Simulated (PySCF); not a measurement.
Molecule: SMILES COC(C)C, C4H10O.

Bonds (- single, = double, # triple, : aromatic): C1-O2 1.391 Å, O2-C3 1.410 Å, C3-C4 1.515 Å, C3-C5 1.523 Å. C1 carries H6, H7, H8; C3 carries H9; C4 carries H10, H11, H12; C5 carries H13, H14, H15.

Geometry PBE0-D3(BJ)/def2-SVP throughout; GIAO in PySCF 2.14, gas phase, one conformer, non-relativistic; equivalent atoms averaged; functional PBE0.

**Question.** How do the absolute shieldings σ depend on the basis set? (ppm; last column core-seconds on 1 thread of an Arm Neoverse V1, shared host)

**Answer.** 
| basis set | functions | C3 | C1 | C4/C5 | O2 | H6/H7/H8 | H9 | H10/H11/H12/H13/H14/H15 | core-s |
| --- | --- | --- | --- | --- | --- | --- | --- | --- | --- |
| STO-3G | 35 | 174.8 | 186.7 | 214.7 | 369.9 | 30.91 | 31.25 | 31.75 | 2.8 |
| 6-31G | 65 | 129.5 | 145.9 | 177.3 | 295.4 | 29.16 | 29.31 | 31.35 | 5.1 |
| pcSseg-0 | 65 | 118.9 | 134.4 | 168.8 | 310.9 | 29.37 | 29.90 | 31.56 | 4.8 |
| 6-31G* | 90 | 125.3 | 140.4 | 172.9 | 302.3 | 28.70 | 28.56 | 30.91 | 7 |
| def2-SVP | 120 | 124.1 | 140.5 | 172.5 | 305.2 | 28.25 | 28.32 | 30.38 | 9.1 |
| cc-pVDZ | 120 | 124.6 | 143.2 | 174.6 | 299.8 | 28.13 | 28.21 | 30.31 | 9.7 |
| pcSseg-1 | 135 | 110.9 | 128.2 | 162.3 | 289.4 | 27.99 | 28.27 | 30.21 | 10 |
| 6-311+G(2d,p) | 195 | 113.1 | 131.3 | 165.0 | 284.3 | 28.23 | 28.22 | 30.49 | 20 |
| aug-cc-pVDZ | 205 | 122.9 | 142.2 | 174.0 | 294.5 | 28.02 | 28.10 | 30.30 | 22 |
| def2-TZVP | 215 | 111.3 | 130.5 | 164.6 | 287.2 | 28.21 | 28.20 | 30.45 | 23 |
| IGLO-III | 275 | 107.6 | 126.7 | 161.4 | 284.5 | 28.07 | 28.10 | 30.33 | 34 |
| cc-pVTZ | 290 | 113.3 | 131.6 | 165.5 | 288.3 | 28.04 | 28.06 | 30.27 | 37 |
| pcSseg-2 | 320 | 107.1 | 126.3 | 161.3 | 284.9 | 27.95 | 27.99 | 30.19 | 48 |

**Question.** Which nucleus moves most, in ppm?

**Answer.** O2 (ether oxygen): from 284.3 ppm with 6-311+G(2d,p) to 369.9 ppm with STO-3G. The smallest spread is 1.55 ppm, at H10/H11/H12/H13/H14/H15. Proton shifts span only some 12 ppm, so a few tenths of a ppm matter as much there as several ppm in carbon.

**Question.** Taking the largest basis, pcSseg-2 (320 functions), as the yardstick, rank the others by their worst heavy-atom deviation.

**Answer.** IGLO-III 0.5 ppm (275 functions), def2-TZVP 4.2 ppm (215 functions), pcSseg-1 4.5 ppm (135 functions), 6-311+G(2d,p) 6.0 ppm (195 functions), cc-pVTZ 6.2 ppm (290 functions), aug-cc-pVDZ 15.9 ppm (205 functions), cc-pVDZ 17.5 ppm (120 functions), 6-31G* 18.2 ppm (90 functions), def2-SVP 20.2 ppm (120 functions), 6-31G 22.4 ppm (65 functions), pcSseg-0 25.9 ppm (65 functions), STO-3G 85.0 ppm (35 functions).

A small basis that lands close on one nucleus may do so by chance; judge by the trend and by all nuclei.
